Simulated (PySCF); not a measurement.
Identify the unknown among the candidates.

All candidates are C3H7N.

* Couplings: largest of the computed one-bond spin–spin couplings (means over like bonds): 13C–1H +181.4, 13C–1H +176.4, 13C–1H +167.5, 13C–1H +131.9 (×3), 15N–1H -58.0, 13C–13C +44.9, 13C–13C +24.0, 15N–13C +9.3 Hz [B3LYP/pcJ-1, spin–dipole term left out for some pairs]
* UV, strongest line: among the 10 lowest singlet transitions: S7 at 9.11 eV (136 nm, f = 0.053) [TDDFT CAM-B3LYP/def2-SVPD]
* 13C NMR: chemical shifts (computed TMS as zero) by class: 27.7 (1 C), 27.1 (1 C), 23.4 (1 C) ppm [GIAO CAM-B3LYP/pcSseg-2]
* XPS: C1s 291.0, C1s 291.3, C1s 291.4, N1s 404.9 eV [ΔSCF SCAN, pcX-2 on the ionised atom, pcseg-1 elsewhere, spin-free X2C]
* Dipole: 1.85 D [CAM-B3LYP/def2-SVPD]
* Valence photoelectron: vertical ionisation energy: 9.48 eV [ΔSCF CAM-B3LYP/def2-SVPD]
* Polarisability: 44.0 au [CAM-B3LYP/def2-SVPD]
* Rotational structure: rotational constants A, B, C: 17.003, 6.570, 5.851 GHz [PBE0-D3(BJ)/def2-SVP]

Gas-phase values; electronic properties from PySCF, density fitting. Levels stand in brackets. Geometry: PBE0-D3(BJ)/def2-SVP; no solvent, vibrations or thermal averaging. Each NMR value is the plain mean over a class of atoms that symmetry, rotation or inversion makes alike.

Question: Which candidate is it?
A. `C[C@@H]1CN1`
B. `C=NCC`
C. `CN1CC1`
D. `C=CCN`

Answer: A. It is `C[C@@H]1CN1`. Numbering: `[CH3:1][C@@H:2]1[CH2:3][NH:4]1`. Its formula, C3H7N, gives 1 degree of unsaturation: 1 ring and 0 π bonds in the structure found. 3 carbons fall into 3 classes; from least to most shielded: ring sp3 carbon bound to nitrogen [C3] (27.7 ppm), ring sp3 carbon bound to nitrogen [C2] (27.1 ppm), methyl carbon [C1] (23.4 ppm). The couplings run between: +181.4 Hz, sp3 carbon bound to nitrogen [C3] and its hydrogen; +176.4 Hz, sp3 carbon bound to nitrogen [C2] and its hydrogen; +167.5 Hz, sp3 carbon bound to nitrogen [C3] and its hydrogen; +131.9 Hz, methyl carbon [C1] and its hydrogen (with 2 like pairs); -58.0 Hz, secondary amine nitrogen [N4] and its hydrogen; +44.9 Hz, methyl carbon [C1] and sp3 carbon bound to nitrogen [C2]; +24.0 Hz, sp3 carbon bound to nitrogen [C2] and sp3 carbon bound to nitrogen [C3]; +9.3 Hz, secondary amine nitrogen [N4] and sp3 carbon bound to nitrogen [C2]. The core levels belong to: C1s 291.0 eV, methyl carbon [C1]; C1s 291.3 eV, sp3 carbon bound to nitrogen [C3]; C1s 291.4 eV, sp3 carbon bound to nitrogen [C2]; N1s 404.9 eV, secondary amine nitrogen [N4]. The first electron is taken from the HOMO, whose largest Löwdin shares are 0.54 on the secondary amine nitrogen, 0.15 on an sp3 carbon bound to nitrogen, 0.13 on an sp3 carbon bound to nitrogen and 0.05 on the N–H hydrogen. The optimised geometry has point group C1 and is an asymmetric top.

The others, at the same levels:
- `C=CCN` fails: its computed core binding energies are C1s 290.2, C1s 290.5, C1s 291.6, N1s 405.0 eV, rotational constant A is 25.981 GHz (against 17.003 GHz) and smallest rotational constant is 4.104 GHz (against 5.851 GHz).
- `CN1CC1` fails: its computed core binding energies are C1s 291.3 (×2), C1s 291.5, N1s 404.9 eV and smallest rotational constant is 6.144 GHz (against 5.851 GHz).
- `C=NCC` fails: its computed core binding energies are C1s 290.7, C1s 291.5, C1s 291.7, N1s 404.9 eV, rotational constant A is 24.847 GHz (against 17.003 GHz) and smallest rotational constant is 4.457 GHz (against 5.851 GHz).

Each candidate is one conformer, not necessarily the lowest. The conformers computed, where there is a choice (atom-mapped SMILES and torsion angles):
- `[CH2:1]=[CH:2][CH2:3][NH2:4]`: C1–C2–C3–N4 128°, H–N4–C3–C2 -68°, H–N4–C3–C2 174°
- `[CH2:1]=[N:2][CH2:3][CH3:4]`: C1–N2–C3–C4 -122°

Timing: 11 timed runs behind this (inputs of 11 atoms) needed 6.5 to 28 s of wall time each (median 21 s), on one thread of Arm Neoverse V1 (where recorded). Among them: B3LYP/pcJ-1 indirect spin-spin coupling, 12 s; PBE0-D3(BJ)/def2-SVP geometry optimisation (4 runs), 6.5 to 24 s each; TDDFT CAM-B3LYP/def2-SVPD, 22 s; CAM-B3LYP/pcSseg-2 NMR shielding, 28 s. This isn't a like-for-like benchmark. Some hosts were shared with other jobs.
